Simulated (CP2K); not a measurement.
# C3H7F (2-fluoropropane): HF/STO-3G

Aim: the energy change on altering one bond length of C3H7F (2-fluoropropane) at HF/STO-3G, from 2 runs. 

The calculation is run with CP2K 2026.2.

1 further run of the same task is left out (set aside as unsound or not needed).

## (1) The structure to begin with

The species is C3H7F (11 atoms), meant as a singlet with charge 0. As SMILES, `CC(C)F`. The coordinates come from a PBE0-D4/def2-TZVP relaxation.

Bond lengths: C1–C2 1.508 Å, C2–C3 1.508 Å, C2–F4 1.396 Å, C1–H5 1.091 Å, C1–H6 1.092 Å, C1–H7 1.092 Å, C2–H8 1.096 Å, C3–H9 1.092 Å, C3–H10 1.091 Å, C3–H11 1.092 Å. Some angles: C1–C2–C3 113.9°, C1–C2–F4 108.3°, C3–C2–F4 108.3°, C1–C2–H8 110.1°, C3–C2–H8 110.1°, F4–C2–H8 105.9°, C2–C1–H5 110.6°, C2–C1–H6 110.3°, C2–C1–H7 110.4°, C2–C3–H9 110.4°.

## (2) A single-point energy at HF/STO-3G

job.inp

```
&GLOBAL
    PROJECT_NAME job
    RUN_TYPE ENERGY
    PRINT_LEVEL MEDIUM
&END GLOBAL

&FORCE_EVAL
    METHOD QUICKSTEP
    &DFT
        BASIS_SET_FILE_NAME ./sto_3g.basis
        POTENTIAL_FILE_NAME POTENTIAL
        # Quickstep
        &QS
            METHOD GAPW
            EPS_DEFAULT 1.0E-10
        &END QS
        # plane-wave cutoff in Ry
        &MGRID
            CUTOFF 280
            REL_CUTOFF 50
            NGRIDS 4
        &END MGRID
        &POISSON
            PERIODIC NONE
            POISSON_SOLVER MULTIPOLE
        &END POISSON
        # self-consistent field
        &SCF
            SCF_GUESS ATOMIC
            EPS_SCF 1.0E-07
            MAX_SCF 80
            ADDED_MOS 5
            &DIAGONALIZATION
                ALGORITHM STANDARD
            &END DIAGONALIZATION
            &MIXING
                METHOD DIRECT_P_MIXING
                ALPHA 0.4
            &END MIXING
        &END SCF
        &XC
            &XC_FUNCTIONAL NONE
            &END XC_FUNCTIONAL
            # exact exchange
            &HF
                FRACTION 1
                &SCREENING
                    EPS_SCHWARZ 1.0E-10
                &END SCREENING
                &MEMORY
                    MAX_MEMORY 1050
                &END MEMORY
            &END HF
        &END XC
        &PRINT
            &MOMENTS
                PERIODIC F
                REFERENCE COM
                MAX_MOMENT 1
            &END MOMENTS
            &MO ON
                ENERGIES T
                OCCUPATION_NUMBERS T
                NDIGITS 6
                &EACH
                    QS_SCF 0
                &END EACH
                ADD_LAST NUMERIC
            &END MO
            &LOWDIN ON
            &END LOWDIN
            &HIRSHFELD OFF
            &END HIRSHFELD
        &END PRINT
    &END DFT
    # structure
    &SUBSYS
        &CELL
            ABC 10 10.6 10.1
            PERIODIC NONE
        &END CELL
        &COORD
            UNIT bohr
            C     -0.4431408     1.9749528    -1.3284775
            C     -0.9063126    -0.5793900    -0.1536347
            C      1.1837244    -1.4479082     1.5773544
            F     -1.1604808    -2.3477957    -2.0945724
            H     -1.9689056     2.4630690    -2.6267193
            H     -0.3412845     3.4281522     0.1341706
            H      1.3373592     1.9726851    -2.3734960
            H     -2.7147806    -0.5805239     0.8573687
            H      2.9829327    -1.4904270     0.5657840
            H      0.7885827    -3.3385791     2.2990408
            H      1.3658940    -0.1617606     3.1819208
        &END COORD
        &TOPOLOGY
            &CENTER_COORDINATES
            &END CENTER_COORDINATES
        &END TOPOLOGY
        &KIND C
            BASIS_SET STO-3G
            POTENTIAL ALL
            LEBEDEV_GRID 194
            RADIAL_GRID 100
        &END KIND
        &KIND F
            BASIS_SET STO-3G
            POTENTIAL ALL
            LEBEDEV_GRID 194
            RADIAL_GRID 100
        &END KIND
        &KIND H
            BASIS_SET STO-3G
            POTENTIAL ALL
            LEBEDEV_GRID 194
            RADIAL_GRID 100
        &END KIND
    &END SUBSYS
&END FORCE_EVAL
```

Run with:

```sh
OMP_NUM_THREADS=1 cp2k.psmp -i job.inp > job.out 2>&1
```

The log of the run:

```text
CP2K| version string:                                       CP2K version 2026.2
[...]
 GLOBAL| Method name                                                        CP2K
[...]
 GLOBAL| Run type                                                         ENERGY
[...]
 DFT| Spin restricted Kohn-Sham (RKS) calculation                            RKS
 DFT| Multiplicity                                                             1
[...]
 DFT| Charge                                                                   0
[...]
 QS| Method:                                                                GAPW
[...]
 QS| Density cutoff [a.u.]:                                                140.0
[...]
 QS| Relative density cutoff [a.u.]:                                        25.0
[...]
                             - Atoms:                                         11
[...]
                             - Spherical basis functions:                     27
[...]
 Number of electrons:                                                         34
[...]
     1 P_Mix/Diag. 0.40E+00    0.8     1.16606238      -213.4727323580 -2.13E+02
[...]
    15 DIIS/Diag.  0.23E-06    0.4     0.00000009      -214.3354902869 -1.45E-12
  *** SCF run converged in    15 steps ***
[...]
  Overlap energy of the core charge distribution:               0.00000593803895
  Self energy of the core charge distribution:               -201.77494725403756
  Core Hamiltonian energy:                                    -20.65414303801753
  Hartree energy:                                              63.88242177831594
  Exchange-correlation energy:                                  0.00000000000000
  Hartree-Fock Exchange energy:                               -28.35970411474305
[...]
                     Mulliken Population Analysis
 #  Atom  Element  Kind  Atomic population                           Net charge
       1     C        1          6.188667                             -0.188667
       2     C        1          5.896323                              0.103677
       3     C        1          6.188673                             -0.188673
       4     F        2          9.169664                             -0.169664
       5     H        3          0.932563                              0.067437
       6     H        3          0.936619                              0.063381
       7     H        3          0.935233                              0.064767
       8     H        3          0.947861                              0.052139
       9     H        3          0.935175                              0.064825
      10     H        3          0.932620                              0.067380
      11     H        3          0.936602                              0.063398
 # Total charge                             34.000000                  0.000000
[...]
  Dipole moment [Debye]
    X=  0.2140680E+00 Y=  0.8693460E+00 Z=  0.9039693E+00  Total=      1.2723003
 ENERGY| Total FORCE_EVAL ( QS ) energy [hartree]           -214.335490286866673
[...]
```

Run time: 8.1 s. Hardware: 1 thread of AMD EPYC 9R14 (Zen 4), shared host; peak memory 0.6 GiB.

## (3) The distorted shape at the same level

mol.inp

```
&global
    project mol
    run_type ENERGY
    print_level MEDIUM
&end global

&force_eval
    method Quickstep
    &dft
        basis_set_file_name ./sto_3g.basis
        potential_file_name POTENTIAL
        &qs
            method GAPW
            eps_default 1.0E-10
        &end qs
        &mgrid
            cutoff 280
            rel_cutoff 50
            ngrids 4
        &end mgrid
        &poisson
            periodic NONE
            poisson_solver MULTIPOLE
        &end poisson
        &scf
            scf_guess ATOMIC
            eps_scf 1.0E-06
            max_scf 50
            &ot
                minimizer DIIS
                preconditioner FULL_ALL
            &end ot
            &outer_scf
                eps_scf 1.0E-06
                max_scf 8
            &end outer_scf
        &end scf
        &xc
            &xc_functional NONE
            &end xc_functional
            &hf
                fraction 1
                &screening
                    eps_schwarz 1.0E-10
                &end screening
                &memory
                    max_memory 1050
                &end memory
            &end hf
        &end xc
        &print
            &moments
                periodic F
                reference COM
                max_moment 1
            &end moments
            &mo_cubes
                nlumo 3
                nhomo -1
                write_cube F
            &end mo_cubes
            &lowdin ON
            &end lowdin
            &hirshfeld OFF
            &end hirshfeld
            &mo_molden ON
                ndigits 8
                nlumo 3
            &end mo_molden
        &end print
    &end dft
    &subsys
        &cell
            abc 10 10.6 10.1
            periodic NONE
        &end cell
        &coord
            UNIT bohr
            C     -0.7102611     1.9752929    -1.1716982
            C     -1.1734330    -0.5790499     0.0031445
            C      0.9166041    -1.4475680     1.7341336
            F     -1.4276012    -2.3474556    -1.9377932
            H     -2.2360260     2.4634092    -2.4699401
            H     -0.6084049     3.4284923     0.2909498
            H      1.3373592     1.9726851    -2.3734960
            H     -2.9819009    -0.5801837     1.0141480
            H      2.7158123    -1.4900868     0.7225632
            H      0.5214624    -3.3382390     2.4558200
            H      1.0987737    -0.1614204     3.3387001
        &end coord
        &topology
            &center_coordinates
            &end center_coordinates
        &end topology
        &kind C
            basis_set STO-3G
            potential ALL
            lebedev_grid 194
            radial_grid 100
        &end kind
        &kind F
            basis_set STO-3G
            potential ALL
            lebedev_grid 194
            radial_grid 100
        &end kind
        &kind H
            basis_set STO-3G
            potential ALL
            lebedev_grid 194
            radial_grid 100
        &end kind
    &end subsys
&end force_eval
```

Run with:

```sh
OMP_NUM_THREADS=1 cp2k.psmp -i mol.inp > mol.out 2>&1
```

The log of the run (excerpt; [...] marks lines left out):

```text
CP2K| version string:                                       CP2K version 2026.2
[...]
 GLOBAL| Method name                                                        CP2K
[...]
 GLOBAL| Run type                                                         ENERGY
[...]
 DFT| Spin restricted Kohn-Sham (RKS) calculation                            RKS
 DFT| Multiplicity                                                             1
[...]
 DFT| Charge                                                                   0
[...]
 QS| Method:                                                                GAPW
[...]
 QS| Density cutoff [a.u.]:                                                140.0
[...]
 QS| Relative density cutoff [a.u.]:                                        25.0
[...]
                             - Atoms:                                         11
[...]
                             - Spherical basis functions:                     27
[...]
 Number of electrons:                                                         34
[...]
     1 OT DIIS     0.15E+00    0.8     0.39664772      -205.2860570276 -2.05E+02
[...]
    20 OT DIIS     0.15E+00    0.4     0.00000096      -214.3161091129 -5.68E-10
  *** SCF run converged in    20 steps ***
[...]
  Overlap energy of the core charge distribution:               0.00000512426285
  Self energy of the core charge distribution:               -201.77494725403756
  Core Hamiltonian energy:                                    -20.73252312602732
  Hartree energy:                                              63.94670616123281
  Exchange-correlation energy:                                  0.00000000000000
  Hartree-Fock Exchange energy:                               -28.31697435005091
[...]
                     Mulliken Population Analysis
 #  Atom  Element  Kind  Atomic population                           Net charge
       1     C        1          6.154136                             -0.154136
       2     C        1          5.900020                              0.099980
       3     C        1          6.188115                             -0.188115
       4     F        2          9.169101                             -0.169101
[...]
  Dipole moment [Debye]
    X=  0.1725584E+00 Y=  0.8589474E+00 Z=  0.9309198E+00  Total=      1.2783499
[...]
 HOMO - LUMO gap [eV] :   24.791850
 ENERGY| Total FORCE_EVAL ( QS ) energy [hartree]           -214.316109112915427
[...]
```

Run time: 11 s. Hardware: 1 thread of AMD EPYC 9R14 (Zen 4), shared host; peak memory 0.61 GiB.

## (4) Summary of results

At HF/STO-3G:

| quantity | value |
| --- | --- |
| first shape: total energy | -214.33549 Eh |
| first shape: dipole moment | 1.27 D |
| first shape: HOMO energy | -10.70 eV |
| first shape: LUMO energy | 14.67 eV |
| first shape: HOMO–LUMO gap | 25.37 eV |
| distorted shape: total energy | -214.31611 Eh |
| distorted shape: dipole moment | 1.28 D |
| distorted shape: HOMO energy | -10.64 eV |
| distorted shape: LUMO energy | 14.15 eV |
| distorted shape: HOMO–LUMO gap | 24.79 eV |
| energy change with the C1–H7 bond stretched from 1.092 to 1.256 Å | 0.527 eV |

What this shows: With the C1–H7 bond stretched from 1.092 to 1.256 Å the energy rises by 0.53 eV (50.9 kJ/mol). The first shape isn't relaxed at this level, so the change isn't measured from a minimum. The minimal basis adds a large error of its own.
